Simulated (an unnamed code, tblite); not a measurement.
# The cluster Te2W+: one state, many levels

An exercise on one series of results from a longer session: the logs are not shown, and one member is left open.

The runs use the unnamed code, Gaussian basis; as each input shows.

The runs, in order: GFN1-xTB, GFN2-xTB, PBE-D4/def2-TZVP, r2SCAN-D4/def2-TZVP, CAM-B3LYP-D4/def2-TZVP, LDA/def2-TZVP, B3LYP-D4/def2-TZVP, HF/def2-TZVP, ωB97X-V/def2-TZVP, PBE+5HF/def2-TZVP, PBE+10HF/def2-TZVP, PBE+15HF/def2-TZVP, PBE+35HF/def2-TZVP, PBE+50HF/def2-TZVP, PBE-D4/def2-SVP, PBE0-D4/def2-SVP, CCSD(T)/def2-SVP, MP2/def2-TZVP, RPA/def2-TZVP.

1 further run of the same task is left out (set aside as unsound or not needed).

## The geometry

The geometry is that of the doublet, from an earlier relaxation (r2SCAN-D4/def2-TZVP). At that level it is the lowest of the isomers that a small search found.

3 atoms, charge 1, spin multiplicity 2.

Bond lengths: W1–Te2 2.446 Å, W1–Te3 2.446 Å. Angles: Te2–W1–Te3 107.4°.

Te, W take a core potential in the def2 sets. No spin-orbit coupling is included. The ion is computed in the gas phase, without counter-ions or solvent.

PBE0-D4/def2-TZVP was run before; its log isn't repeated, and its numbers join the tables.

The first run:

Tight binding, by tblite at 300 K electronic temperature and without a spin-polarisation term:

```python
tblite.interface.Calculator('GFN1-xTB', numbers, positions, charge=1, uhf=1).singlepoint()
```

Tight binding, by tblite at 300 K electronic temperature and without a spin-polarisation term:

```python
tblite.interface.Calculator('GFN2-xTB', numbers, positions, charge=1, uhf=1).singlepoint()
```

start.molden holds the orbitals of an earlier run on this state, given as this run's starting guess.

The input, in.yaml:

```yaml
crystal:
  periodic: [false, false, false]
  atoms:
    - {symbol: W, position_ang: [-0.698067, 0.610397, -0.268788]}
    - {symbol: Te, position_ang: [-0.323289, -0.258403, 1.986752]}
    - {symbol: Te, position_ang: [1.021366, -0.351995, -1.717954]}
basis:
  gaussian: {orbitals: def2-TZVP, initial_orbitals: start.molden}
total_charge: 1
magnetization: {spin_polarized: true, initial_magnetization: 1}
hamiltonian: {xc: pbe, dispersion: d4}
scf: {omitted_lower_state_checks: [starts]}
output: {forces: true, orbitals: {seedname: orbitals}}
```

Run with:

```console
> dft run in.yaml --threads 4 --pin off --events-out ev --progress --plain --max-ram 3916MiB
```

Steps of the session up to this table: PBE-D4/def2-TZVP; r2SCAN-D4/def2-TZVP; CAM-B3LYP-D4/def2-TZVP; LDA/def2-TZVP; B3LYP-D4/def2-TZVP; HF/def2-TZVP; ωB97X-V/def2-TZVP; PBE+5HF/def2-TZVP; PBE+10HF/def2-TZVP; PBE+15HF/def2-TZVP; PBE+35HF/def2-TZVP; PBE+50HF/def2-TZVP; PBE-D4/def2-SVP; PBE0-D4/def2-SVP; CCSD(T)/def2-SVP; MP2/def2-TZVP; RPA/def2-TZVP.

One table of the session follows, with a row left open; its other results are not shown here.

```
                 level  HOMO (eV)  LUMO (eV)  gap (eV)
          HF/def2-TZVP     -12.56      -5.80      6.76
         LDA/def2-TZVP     -10.60      -9.86      0.74
       PBE-D4/def2-SVP     -10.39      -9.66      0.73
      PBE-D4/def2-TZVP     -10.36      -9.64      0.72
   r2SCAN-D4/def2-TZVP     -10.48      -9.66      0.82
    B3LYP-D4/def2-TZVP     -10.96      -9.15      1.81
      PBE0-D4/def2-SVP     -11.11      -9.06      2.05
     PBE0-D4/def2-TZVP          ?          ?         ?
CAM-B3LYP-D4/def2-TZVP     -12.10      -8.03      4.07
     ωB97X-V/def2-TZVP     -12.96      -7.08      5.88
     PBE+5HF/def2-TZVP     -10.51      -9.52      0.99
    PBE+10HF/def2-TZVP     -10.65      -9.40      1.26
    PBE+15HF/def2-TZVP     -10.80      -9.27      1.52
    PBE+35HF/def2-TZVP     -11.37      -8.72      2.65
    PBE+50HF/def2-TZVP     -11.83      -8.26      3.56
```

**Question.** Estimate the row for PBE0-D4/def2-TZVP.

As computed: HOMO (eV): -11.08; LUMO (eV): -9.01; gap (eV): 2.07. In the column «HOMO (eV)» it lies between PBE0-D4/def2-SVP (-11.11) and B3LYP-D4/def2-TZVP (-10.96).

To keep in mind: Doubts: spin contamination. Doubts: state flagged by the program, large T1 diagnostic, spin contamination. Over the named functionals and Hartree-Fock in def2-TZVP spin contamination reaches 2.47 (HF), so some levels may describe another state. Notes on CCSD(T)/def2-SVP: large T1 diagnostic, spin contamination, state flagged by the program. Warnings in the runs' records: large difference.

Time and hardware: timed runs behind this (inputs of 3 atoms), on Arm Neoverse V1. Among them: PBE0-D4/def2-SVP single point in the unnamed code, 2.7 s on 4 threads; MP2/def2-TZVP single point in the unnamed code, 3.3 s on 4 threads; PBE0-D4/def2-TZVP single point in the unnamed code, 4.7 s on 4 threads; CCSD(T)/def2-SVP single point in the unnamed code, 10 s on 4 threads; wB97X-V/def2-TZVP single point in the unnamed code, 35 s on 4 threads. The hosts were shared with other jobs. The unnamed code was a development build.
